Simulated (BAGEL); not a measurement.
# BNH2Cl (SMILES N[B]Cl) at UHF/6-31G(d) (density fitting with qzvpp-jkfit, spherical functions)

What is the vertical ionisation energy of BNH2Cl at UHF/6-31G* (density fitting with qzvpp-jkfit, spherical functions)? 

The calculation is run with BAGEL 1.2.2.

2 further runs of the same task are left out: 1 that didn't finish, 1 set aside as unsound or not needed. Runs told in other sessions of the task aren't counted.

### Step 1. The structure to begin with

BNH2Cl: 5 atoms, total charge 0, spin state doublet. As SMILES, `N[B]Cl`. The shape is that of a PBE0-D4/def2-TZVP optimisation. This is one conformer, not always the lowest.

Bond lengths: N1–B2 1.376 Å, B2–Cl3 1.746 Å, N1–H4 1.005 Å, N1–H5 1.010 Å. Angles: N1–B2–Cl3 124.3°, B2–N1–H4 122.3°, B2–N1–H5 123.4°, H4–N1–H5 114.3°.

### Step 2. The energy at UHF/6-31G(d) (density fitting with qzvpp-jkfit, spherical functions)

File hf.json:

```json
{ "bagel": [

{
  "title": "molecule",
  "basis": "6-31gs.json",
  "df_basis": "qzvpp-jkfit",
  "angstrom": true,
  "geometry": [
    { "atom": "N", "xyz": [   -0.334000,    0.412100,   -0.256700 ] },
    { "atom": "B", "xyz": [   -0.098400,   -0.544600,    0.704400 ] },
    { "atom": "Cl", "xyz": [    1.343200,   -1.526200,    0.784600 ] },
    { "atom": "H", "xyz": [   -1.176700,    0.959900,   -0.273100 ] },
    { "atom": "H", "xyz": [    0.315800,    0.625100,   -1.000600 ] }
  ]
},
{
  "title": "uhf",
  "nopen": 1
},
{
  "title": "print",
  "file": "orbitals.molden",
  "orbitals": true
}

]}
```

The basis set 6-31G* is read from a file made from the Basis Set Exchange's data (not shown).

Launch:

```console
$ BAGEL_NUM_THREADS=1 BAGEL hf.json > hf.out
```

Output:

```text
* using 1 threads per process

  ===============================================================
  ===============================================================

  *** Geometry ***

  { "atom" : "N", "xyz" : [     -0.631169,      0.778756,     -0.485093 ] },
  { "atom" : "B", "xyz" : [     -0.185949,     -1.029145,      1.331123 ] },
  { "atom" : "Cl", "xyz" : [      2.538280,     -2.884100,      1.482679 ] },
  { "atom" : "H", "xyz" : [     -2.223641,      1.813948,     -0.516084 ] },
  { "atom" : "H", "xyz" : [      0.596776,      1.181268,     -1.890860 ] },

  Number of auxiliary basis functions:      316

  Since a DF basis is specified, we compute 2- and 3-index integrals:
    o Being stored without compression. Storage requirement is 0.006 GB

  Number of basis functions:       50
  Number of electrons      :       31

    * METHOD: MOLECULE                             0.08

  *** Open-shell HF ***

  === Nuclear Repulsion ===
    77.6180760985

      * DIIS with orbital gradients will be used.

  === UHF iteration (6-31gs.json) ===
      0       -539.65674213          0.04922397           0.03
      1       -539.76537020          0.02730999           0.03
      2       -539.79156166          0.01518984           0.03
      3       -539.80224136          0.00175825           0.03
      4       -539.80308199          0.00037251           0.03
      5       -539.80318097          0.00013239           0.03
      6       -539.80320941          0.00004522           0.03
      7       -539.80321841          0.00001898           0.03
      8       -539.80322179          0.00001037           0.03
      9       -539.80322353          0.00000502           0.03
     10       -539.80322394          0.00000235           0.03
     11       -539.80322400          0.00000099           0.03
     12       -539.80322401          0.00000048           0.03
     13       -539.80322401          0.00000021           0.03
     14       -539.80322401          0.00000006           0.03
     15       -539.80322401          0.00000003           0.03
     16       -539.80322401          0.00000001           0.03
     17       -539.80322401          0.00000001           0.03
    * SCF iteration converged.

    * S^2 (UHF) is 0.7561

    * Permanent dipole moment:
           (    0.514716,    -0.852731,     0.626653) a.u.

    * METHOD: UHF                                  0.61

    * METHOD: PRINT                                0.01

  ===============================================================
```

Run time: 0.83 s. Hardware: 1 thread of Arm Neoverse V1, shared host.

### Step 3. The singlet cation at the same level

File input.json:

```json
{ "bagel" : [

{
  "title" : "molecule",
  "basis" : "6-31gs.json",
  "df_basis" : "qzvpp-jkfit",
  "angstrom" : "true",
  "geometry" : [
    { "atom" : "N", "xyz" : [   -0.334000,    0.412100,   -0.256700 ] },
    { "atom" : "B", "xyz" : [   -0.098400,   -0.544600,    0.704400 ] },
    { "atom" : "Cl", "xyz" : [    1.343200,   -1.526200,    0.784600 ] },
    { "atom" : "H", "xyz" : [   -1.176700,    0.959900,   -0.273100 ] },
    { "atom" : "H", "xyz" : [    0.315800,    0.625100,   -1.000600 ] }
  ]
},
{
  "title" : "hf",
  "charge" : 1
},
{
  "title" : "print",
  "file" : "orbitals.molden",
  "orbitals" : "true"
}

]}
```

The basis set 6-31G* is read from a file made from the Basis Set Exchange's data (not shown).

Launch:

```console
$ BAGEL_NUM_THREADS=1 BAGEL input.json > input.out
```

Output:

```text
* using 1 threads per process

  ===============================================================
  ===============================================================

  *** Geometry ***

  { "atom" : "N", "xyz" : [     -0.631169,      0.778756,     -0.485093 ] },
  { "atom" : "B", "xyz" : [     -0.185949,     -1.029145,      1.331123 ] },
  { "atom" : "Cl", "xyz" : [      2.538280,     -2.884100,      1.482679 ] },
  { "atom" : "H", "xyz" : [     -2.223641,      1.813948,     -0.516084 ] },
  { "atom" : "H", "xyz" : [      0.596776,      1.181268,     -1.890860 ] },

  Number of auxiliary basis functions:      316

  Since a DF basis is specified, we compute 2- and 3-index integrals:
    o Being stored without compression. Storage requirement is 0.006 GB

  Number of basis functions:       50
  Number of electrons      :       31

    * METHOD: MOLECULE                             0.08

  *** RHF ***

  === Nuclear Repulsion ===
    77.6180760985

      * DIIS with orbital gradients will be used.

  === RHF iteration (6-31gs.json) ===
      0       -539.37152023          0.02478068           0.01
      1       -539.46597487          0.01511271           0.01
      2       -539.50105846          0.00205506           0.01
      3       -539.50247617          0.00047829           0.01
      4       -539.50256194          0.00019451           0.01
      5       -539.50257868          0.00007709           0.01
      6       -539.50258165          0.00002021           0.01
      7       -539.50258189          0.00000508           0.01
      8       -539.50258190          0.00000137           0.01
      9       -539.50258190          0.00000053           0.01
     10       -539.50258190          0.00000019           0.01
     11       -539.50258190          0.00000007           0.01
     12       -539.50258190          0.00000002           0.01
     13       -539.50258190          0.00000001           0.01
    * SCF iteration converged.

    * Permanent dipole moment:
           (    1.527847,    -1.076762,     0.128568) a.u.

    * METHOD: HF                                   0.27

    * METHOD: PRINT                                0.01

  ===============================================================
```

It took 0.49 s on 1 thread of Arm Neoverse V1, shared host.

### Step 4. What came out

Level: UHF/6-31G* (density fitting with qzvpp-jkfit, spherical functions).

```
                                          quantity          value
                      doublet BNH2Cl: total energy  -539.80322 Eh
                     doublet BNH2Cl: dipole moment         2.99 D
                              doublet BNH2Cl: ⟨S²⟩          0.756
                      singlet cation: total energy  -539.50258 Eh
                       singlet cation: HOMO energy      -18.60 eV
                       singlet cation: LUMO energy       -6.92 eV
                     singlet cation: HOMO–LUMO gap       11.68 eV
vertical ionisation energy (to the singlet cation)       8.181 eV
```

What this shows: The vertical ionisation energy comes to 8.18 eV (789 kJ/mol).
